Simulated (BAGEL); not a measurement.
**BNH3 (SMILES B[NH]) at UHF/6-31G(d) (density fitting with qzvpp-jkfit, spherical functions)**

Aim: the vertical doublet–quartet gap of BNH3 at UHF/6-31G* (density fitting with qzvpp-jkfit, spherical functions), from 2 runs. 

The results are computed with BAGEL 1.2.2.

17 further runs of the same task are left out: 17 set aside as unsound or not needed.

## (1) The structure to begin with

BNH3: 5 atoms, total charge 0, spin state doublet. SMILES: `B[NH]`. The shape is that of a PBE0-D4/def2-TZVP optimisation.

Bond lengths: B1–N2 1.329 Å, B1–H3 1.210 Å, B1–H4 1.204 Å, N2–H5 0.999 Å. Angles: B1–N2–H5 163.9°, N2–B1–H3 118.8°, N2–B1–H4 121.2°, H3–B1–H4 119.9°.

## (2) The energy at UHF/6-31G(d) (density fitting with qzvpp-jkfit, spherical functions)

input.json reads:

```json
{ "bagel": [

{
  "title": "molecule",
  "basis": "6-31gs.json",
  "df_basis": "qzvpp-jkfit",
  "angstrom": "true",
  "geometry": [
    { "atom": "B", "xyz": [      -0.310800,      -0.370100,      -0.091600 ] },
    { "atom": "N", "xyz": [       0.531200,       0.655200,      -0.019800 ] },
    { "atom": "H", "xyz": [      -0.414800,      -1.107400,       0.862500 ] },
    { "atom": "H", "xyz": [      -0.964100,      -0.573100,      -1.081900 ] },
    { "atom": "H", "xyz": [       1.208400,       1.321700,       0.289300 ] }
  ]
},

{ "title": "uhf", "charge": 0, "nopen": 1 },

{ "title": "print", "file": "orbitals.molden", "orbitals": "true" }

]}
```

The basis set 6-31G* is read from a file made from the Basis Set Exchange's data (not shown).

On the command line:

```sh
$ BAGEL_NUM_THREADS=1 BAGEL input.json > input.out
```

Standard output:

```text
* using 1 threads per process

  ===============================================================
  ===============================================================

  *** Geometry ***

  { "atom" : "B", "xyz" : [     -0.587327,     -0.699388,     -0.173099 ] },
  { "atom" : "N", "xyz" : [      1.003823,      1.238149,     -0.037417 ] },
  { "atom" : "H", "xyz" : [     -0.783858,     -2.092683,      1.629889 ] },
  { "atom" : "H", "xyz" : [     -1.821885,     -1.083002,     -2.044495 ] },
  { "atom" : "H", "xyz" : [      2.283545,      2.497651,      0.546698 ] },

  Number of auxiliary basis functions:      206

  Since a DF basis is specified, we compute 2- and 3-index integrals:
    o Being stored without compression. Storage requirement is 0.002 GB

  Number of basis functions:       34
  Number of electrons      :       15

    * METHOD: MOLECULE                             0.03

  *** Open-shell HF ***

  === Nuclear Repulsion ===
    27.1481358065

      * DIIS with orbital gradients will be used.

  === UHF iteration (6-31gs.json) ===
      0        -80.61672630          0.08812213           0.00
      1        -80.73130241          0.06425513           0.00
      2        -80.79129393          0.04062137           0.00
      3        -80.83074107          0.00661520           0.00
      4        -80.83683479          0.00240427           0.00
      5        -80.83780900          0.00043927           0.00
      6        -80.83790319          0.00010676           0.00
      7        -80.83792877          0.00004667           0.00
      8        -80.83794018          0.00002860           0.00
      9        -80.83794580          0.00001279           0.00
     10        -80.83794661          0.00000506           0.00
     11        -80.83794673          0.00000247           0.00
     12        -80.83794679          0.00000127           0.00
     13        -80.83794681          0.00000056           0.00
     14        -80.83794681          0.00000019           0.00
     15        -80.83794681          0.00000006           0.00
     16        -80.83794681          0.00000003           0.00
     17        -80.83794681          0.00000001           0.00
     18        -80.83794681          0.00000001           0.00
    * SCF iteration converged.

    * S^2 (UHF) is 0.7728

    * Permanent dipole moment:
           (   -0.478143,    -0.503998,    -0.165858) a.u.

    * METHOD: UHF                                  0.11

    * METHOD: PRINT                                0.00

  ===============================================================
```

Wall time 0.26 s (1 thread of Arm Neoverse V1, shared host).

## (3) The quartet at the same level

hf.json reads:

```json
{ "bagel": [

{
  "title": "molecule",
  "basis": "6-31gs.json",
  "df_basis": "qzvpp-jkfit",
  "angstrom": true,
  "geometry": [
    { "atom": "B", "xyz": [   -0.310800,   -0.370100,   -0.091600 ] },
    { "atom": "N", "xyz": [    0.531200,    0.655200,   -0.019800 ] },
    { "atom": "H", "xyz": [   -0.414800,   -1.107400,    0.862500 ] },
    { "atom": "H", "xyz": [   -0.964100,   -0.573100,   -1.081900 ] },
    { "atom": "H", "xyz": [    1.208400,    1.321700,    0.289300 ] }
  ]
},
{ "title": "uhf", "nopen": 3 },
{ "title": "print", "file": "orbitals.molden", "orbitals": true }

]}
```

The basis set 6-31G* is read from a file made from the Basis Set Exchange's data (not shown).

On the command line:

```sh
$ BAGEL_NUM_THREADS=1 BAGEL hf.json > hf.out
```

Standard output:

```text
* using 1 threads per process

  ===============================================================
  ===============================================================

  *** Geometry ***

  { "atom" : "B", "xyz" : [     -0.587327,     -0.699388,     -0.173099 ] },
  { "atom" : "N", "xyz" : [      1.003823,      1.238149,     -0.037417 ] },
  { "atom" : "H", "xyz" : [     -0.783858,     -2.092683,      1.629889 ] },
  { "atom" : "H", "xyz" : [     -1.821885,     -1.083002,     -2.044495 ] },
  { "atom" : "H", "xyz" : [      2.283545,      2.497651,      0.546698 ] },

  Number of auxiliary basis functions:      206

  Since a DF basis is specified, we compute 2- and 3-index integrals:
    o Being stored without compression. Storage requirement is 0.002 GB

  Number of basis functions:       34
  Number of electrons      :       15

    * METHOD: MOLECULE                             0.03

  *** Open-shell HF ***

  === Nuclear Repulsion ===
    27.1481358065

      * DIIS with orbital gradients will be used.

  === UHF iteration (6-31gs.json) ===
      0        -80.55360315          0.04746810           0.00
      1        -80.61599356          0.01581296           0.00
      2        -80.62726725          0.00733942           0.00
      3        -80.63089720          0.00410678           0.00
      4        -80.63442253          0.00275622           0.00
      5        -80.63688491          0.00088939           0.00
      6        -80.63717172          0.00019838           0.00
      7        -80.63720453          0.00012563           0.00
      8        -80.63721556          0.00005176           0.00
      9        -80.63721886          0.00002645           0.00
     10        -80.63721963          0.00000925           0.00
     11        -80.63721966          0.00000364           0.00
     12        -80.63721967          0.00000147           0.00
     13        -80.63721967          0.00000056           0.00
     14        -80.63721967          0.00000027           0.00
     15        -80.63721967          0.00000015           0.00
     16        -80.63721967          0.00000011           0.00
     17        -80.63721967          0.00000006           0.00
     18        -80.63721967          0.00000001           0.00
     19        -80.63721967          0.00000000           0.00
    * SCF iteration converged.

    * S^2 (UHF) is 3.7780

    * Permanent dipole moment:
           (   -1.311622,    -1.497606,    -0.269886) a.u.

    * METHOD: UHF                                  0.11

    * METHOD: PRINT                                0.00

  ===============================================================
```

It took 0.26 s on 1 thread of Arm Neoverse V1, shared host.

## (4) Outcome

At UHF/6-31G* (density fitting with qzvpp-jkfit, spherical functions):

| quantity | value |
| --- | --- |
| doublet: total energy | -80.83795 Eh |
| doublet: dipole moment | 1.82 D |
| doublet: ⟨S²⟩ | 0.773 |
| quartet: total energy | -80.63722 Eh |
| quartet: dipole moment | 5.11 D |
| quartet: ⟨S²⟩ | 3.778 |
| vertical energy of the quartet above the doublet | 5.462 eV |

What this shows: At this shape the quartet lies 5.46 eV (126 kcal/mol) above the doublet.
